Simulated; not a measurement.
**Molecular dynamics of C₃H₅ClO**

Input:

```yaml
crystal:
  periodic: [false, false, false]
  atoms:
    - { symbol: C, position_ang: [-0.459102, -0.157649, 1.122894] }
    - { symbol: C, position_ang: [0.164841, -0.358228, -0.197541] }
    - { symbol: O, position_ang: [1.221435, -1.214924, -0.415973] }
    - { symbol: C, position_ang: [0.166685, 0.936819, -0.986523] }
    - { symbol: Cl, position_ang: [-1.519065, 1.37676, -1.61547] }
    - { symbol: H, position_ang: [-1.517508, 0.145395, 1.070465] }
    - { symbol: H, position_ang: [-0.23281, -0.891802, 1.91309] }
    - { symbol: H, position_ang: [1.23876, -1.828571, 0.424922] }
    - { symbol: H, position_ang: [0.153536, 1.017998, 0.537517] }
    - { symbol: H, position_ang: [0.866227, 0.9231, -1.850283] }
basis:
  gaussian: { orbitals: STO-3G }
hamiltonian:
  xc: pbe
  dispersion: d4
md:
  timestep: 0.5
  n_steps: 200
  ensemble: nve
  temperature: 100.0
  initial_velocities: maxwell_boltzmann
  seed: 9754
```

Command:

```bash
$ dft run input.yaml --threads 1 --pin off --max-ram 2048MiB --backend cpu --events-out ev --progress --plain --runs-dir out
```

It starts at the highest image of a converged band. Of that band: Neighbouring images differ by up to 4.2 eV, so the band resolves the path poorly. A vibrational analysis at the climbing image gives one clearly imaginary mode, 3572i cm⁻¹: a first-order saddle point. Another band between the same ends, with other settings, climbed to 3.16 eV only, so this may not be the lowest route.

Output, in part (step lines, the closing report, with atoms numbered from 0):

```
md step     0: t =     0.00 fs  T =   100.0 K  F+E_penalty+E_count = -17541.58539716 eV  E_kin = 0.103408 eV  conserved = -17541.48198916 eV  (42 SCF iters)
md step     1: t =     0.50 fs  T =    99.1 K  F+E_penalty+E_count = -17541.58440463 eV  E_kin = 0.102490 eV  conserved = -17541.48191508 eV  (24 SCF iters)
md step     2: t =     1.00 fs  T =    96.7 K  F+E_penalty+E_count = -17541.58172384 eV  E_kin = 0.099980 eV  conserved = -17541.48174368 eV  (24 SCF iters)
md step     3: t =     1.50 fs  T =    95.3 K  F+E_penalty+E_count = -17541.58001583 eV  E_kin = 0.098563 eV  conserved = -17541.48145297 eV  (33 SCF iters)
md step     4: t =     2.00 fs  T =    99.5 K  F+E_penalty+E_count = -17541.58387350 eV  E_kin = 0.102874 eV  conserved = -17541.48099946 eV  (29 SCF iters)
md step     5: t =     2.50 fs  T =   116.2 K  F+E_penalty+E_count = -17541.60054914 eV  E_kin = 0.120207 eV  conserved = -17541.48034217 eV  (28 SCF iters)
md step     6: t =     3.00 fs  T =   155.9 K  F+E_penalty+E_count = -17541.64073804 eV  E_kin = 0.161223 eV  conserved = -17541.47951494 eV  (29 SCF iters)
md step     7: t =     3.50 fs  T =   231.9 K  F+E_penalty+E_count = -17541.71843092 eV  E_kin = 0.239774 eV  conserved = -17541.47865704 eV  (29 SCF iters)
[... lines left out ...]
Total energy: -17543.53045023 eV, -644.7128526138 hartree
Atom 0 at    -0.547642    -0.237254     1.028330 Å, force     1.736849    -1.246363    -0.464326 eV/Å
Atom 1 at     0.440177    -0.260299     0.048599 Å, force    -2.380075     1.324873    -2.643333 eV/Å
Atom 2 at     1.233528    -1.422752    -0.456136 Å, force    -1.090993     1.920193     0.818514 eV/Å
Atom 3 at     0.195121     1.176155    -0.994191 Å, force     1.237298    -0.474873     3.334746 eV/Å
Atom 4 at    -1.585407     1.352527    -1.609591 Å, force    -0.606188     0.053494     1.197572 eV/Å
Atom 5 at    -1.296150     0.574629     1.233791 Å, force     0.894146    -0.549956    -0.286931 eV/Å
Atom 6 at    -0.546244    -1.161557     1.634470 Å, force    -0.588169     0.272201     0.472934 eV/Å
Atom 7 at     0.930584    -2.244728     0.145031 Å, force    -0.097315     1.080937    -0.091398 eV/Å
Atom 8 at     0.551060     2.071116    -0.096156 Å, force    -1.358338    -2.361454    -3.890958 eV/Å
Atom 9 at     0.445532     1.207359    -2.105478 Å, force     2.252785    -0.019052     1.553181 eV/Å
Dipole moment:     0.316153    -0.227535     0.292856 e Å
```

The steps, from the saved trajectory:

```json
{"time (fs)": "0.0", "T (K)": "100", "potential energy less start (eV)": "0.000", "conserved less start (meV/atom)": "0.00"}
{"time (fs)": "3.0", "T (K)": "156", "potential energy less start (eV)": "-0.055", "conserved less start (meV/atom)": "0.25"}
{"time (fs)": "6.0", "T (K)": "1614", "potential energy less start (eV)": "-1.564", "conserved less start (meV/atom)": "0.17"}
{"time (fs)": "9.0", "T (K)": "3361", "potential energy less start (eV)": "-3.370", "conserved less start (meV/atom)": "0.23"}
{"time (fs)": "12.0", "T (K)": "2499", "potential energy less start (eV)": "-2.481", "conserved less start (meV/atom)": "-0.03"}
{"time (fs)": "15.0", "T (K)": "1253", "potential energy less start (eV)": "-1.190", "conserved less start (meV/atom)": "0.25"}
{"time (fs)": "18.0", "T (K)": "2463", "potential energy less start (eV)": "-2.444", "conserved less start (meV/atom)": "-0.12"}
{"time (fs)": "21.0", "T (K)": "1894", "potential energy less start (eV)": "-1.836", "conserved less start (meV/atom)": "1.94"}
{"time (fs)": "24.0", "T (K)": "2852", "potential energy less start (eV)": "-2.855", "conserved less start (meV/atom)": "-0.88"}
{"time (fs)": "27.0", "T (K)": "1344", "potential energy less start (eV)": "-1.285", "conserved less start (meV/atom)": "0.17"}
{"time (fs)": "30.0", "T (K)": "2367", "potential energy less start (eV)": "-2.345", "conserved less start (meV/atom)": "-0.07"}
{"time (fs)": "33.0", "T (K)": "1714", "potential energy less start (eV)": "-1.655", "conserved less start (meV/atom)": "1.46"}
{"time (fs)": "36.0", "T (K)": "2638", "potential energy less start (eV)": "-2.634", "conserved less start (meV/atom)": "-0.93"}
{"time (fs)": "39.0", "T (K)": "955", "potential energy less start (eV)": "-0.882", "conserved less start (meV/atom)": "0.22"}
{"time (fs)": "42.0", "T (K)": "1775", "potential energy less start (eV)": "-1.730", "conserved less start (meV/atom)": "0.20"}
{"time (fs)": "45.0", "T (K)": "2198", "potential energy less start (eV)": "-2.202", "conserved less start (meV/atom)": "-3.20"}
{"time (fs)": "48.0", "T (K)": "2898", "potential energy less start (eV)": "-2.911", "conserved less start (meV/atom)": "-1.77"}
{"time (fs)": "51.0", "T (K)": "1249", "potential energy less start (eV)": "-1.186", "conserved less start (meV/atom)": "0.28"}
{"time (fs)": "54.0", "T (K)": "2341", "potential energy less start (eV)": "-2.317", "conserved less start (meV/atom)": "0.03"}
{"time (fs)": "57.0", "T (K)": "3065", "potential energy less start (eV)": "-3.086", "conserved less start (meV/atom)": "-1.99"}
{"time (fs)": "60.0", "T (K)": "2481", "potential energy less start (eV)": "-2.476", "conserved less start (meV/atom)": "-1.39"}
{"time (fs)": "63.0", "T (K)": "1200", "potential energy less start (eV)": "-1.135", "conserved less start (meV/atom)": "0.25"}
{"time (fs)": "66.0", "T (K)": "2205", "potential energy less start (eV)": "-2.178", "conserved less start (meV/atom)": "-0.17"}
{"time (fs)": "69.0", "T (K)": "3270", "potential energy less start (eV)": "-3.292", "conserved less start (meV/atom)": "-1.38"}
{"time (fs)": "72.0", "T (K)": "2472", "potential energy less start (eV)": "-2.462", "conserved less start (meV/atom)": "-0.88"}
{"time (fs)": "75.0", "T (K)": "1356", "potential energy less start (eV)": "-1.297", "conserved less start (meV/atom)": "0.21"}
{"time (fs)": "78.0", "T (K)": "2295", "potential energy less start (eV)": "-2.277", "conserved less start (meV/atom)": "-0.80"}
{"time (fs)": "81.0", "T (K)": "1956", "potential energy less start (eV)": "-1.915", "conserved less start (meV/atom)": "0.47"}
{"time (fs)": "84.0", "T (K)": "1983", "potential energy less start (eV)": "-1.948", "conserved less start (meV/atom)": "-0.06"}
{"time (fs)": "87.0", "T (K)": "1728", "potential energy less start (eV)": "-1.682", "conserved less start (meV/atom)": "0.14"}
{"time (fs)": "90.0", "T (K)": "3191", "potential energy less start (eV)": "-3.212", "conserved less start (meV/atom)": "-1.57"}
{"time (fs)": "93.0", "T (K)": "1889", "potential energy less start (eV)": "-1.851", "conserved less start (meV/atom)": "-0.05"}
{"time (fs)": "96.0", "T (K)": "1566", "potential energy less start (eV)": "-1.516", "conserved less start (meV/atom)": "-0.01"}
{"time (fs)": "99.0", "T (K)": "1450", "potential energy less start (eV)": "-1.394", "conserved less start (meV/atom)": "0.12"}
```

The run went to its last step. The conserved energy wandered by up to 5.4 meV per atom (net -0.2 meV per atom), which is poor conservation. The kinetic energy rose, since the run started high on the potential surface and went downhill. A run of 0.1 ps of so small a system gives no equilibrium averages. The orbitals stay closed-shell, which can raise the energy where a bond breaks towards radicals; this wasn't checked here. Limits of this set-up: minimal basis.

Between its relaxed ends the band would form C1–H9 and break C4–H9. These pairs go: C1–H9 1.45 → 2.79 Å, C4–H9 1.53 → 1.32 Å. In the last frame they stand as before the step (other bonds may differ from the relaxed reactants and products). These pairs come and go: their bonding changes 17 times, last at 100 of 100 fs, so the outcome isn't settled. It ends as one piece, C3H5ClO. Pairs count as bonded within 1.25 times the sum of covalent radii (0.12 Å more for H–H).

Last frame:

```xyz
10
Properties=species:S:1:pos:R:3
C -0.548 -0.237 1.028
C 0.440 -0.260 0.049
O 1.234 -1.423 -0.456
C 0.195 1.176 -0.994
Cl -1.585 1.353 -1.610
H -1.296 0.575 1.234
H -0.546 -1.162 1.635
H 0.931 -2.245 0.145
H 0.551 2.071 -0.096
H 0.446 1.207 -2.106
```

Time of the run: 11 min on 1 thread of Intel(R) Xeon(R) Platinum 8259CL CPU @ 2.50GHz (Skylake/Cascade Lake), with other jobs on the host, peak memory 0.1 GiB.
